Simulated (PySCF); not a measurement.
Isomers of C4H5F. Computed with PySCF, TDDFT wB97X-D/def2-SVPD, vertical, gas phase, core orbitals frozen in the response. Geometries: GFN2-xTB; one conformer of each isolated species. Triplets are in the Tamm–Dancoff approximation. 'Strongest' means the level of largest summed f among the lowest 8 singlets; it needn't be the same kind of state in each.

Question: Rank by computed lowest singlet excitation energy, highest first.
A. `FC=C1CC1`
B. `F[C@H]1C=CC1`
C. `C=C1C[C@@H]1F`
D. `FCC1=CC1`
E. `C[C@@H]1C=C1F`
F. `C=CC(=C)F`
G. `C#C[C@H](C)F`

Answer: A (7.27 eV), B (7.10 eV), E (6.76 eV), D (6.52 eV), G (6.35 eV), C (6.22 eV), F (5.95 eV).

```tsv
SMILES	S1 (eV)	f (strongest)	HOMO (eV)	first f ≥ 0.01 (nm)	α (au)	T1 (eV)	S1 mainly
FC=C1CC1	7.27	0.40	-9.23	171	48.2	4.57	H→L+1 (70%)
F[C@H]1C=CC1	7.10	0.16	-9.68	175	45.0	4.47	H→L (89%)
C[C@@H]1C=C1F	6.76	0.07	-9.14	183	46.1	4.53	H→L (92%)
FCC1=CC1	6.52	0.13	-9.08	190	46.7	4.24	H→L (95%)
C#C[C@H](C)F	6.35	0.10	-10.09	153	47.6	5.48	H→L (78%)
C=C1C[C@@H]1F	6.22	0.38	-9.84	181	48.4	4.41	H-1→L (93%)
C=CC(=C)F	5.95	0.67	-8.86	209	54.2	3.35	H→L (98%)
```

H and L stand for HOMO and LUMO.

Timing: 7 timed runs behind this (TDDFT wB97X-D/def2-SVPD; inputs of 10 atoms) took 10 to 28 s of wall time each (median 23 s), on one thread of Arm Neoverse N1 (where recorded). Some hosts were shared, so the times are rough.
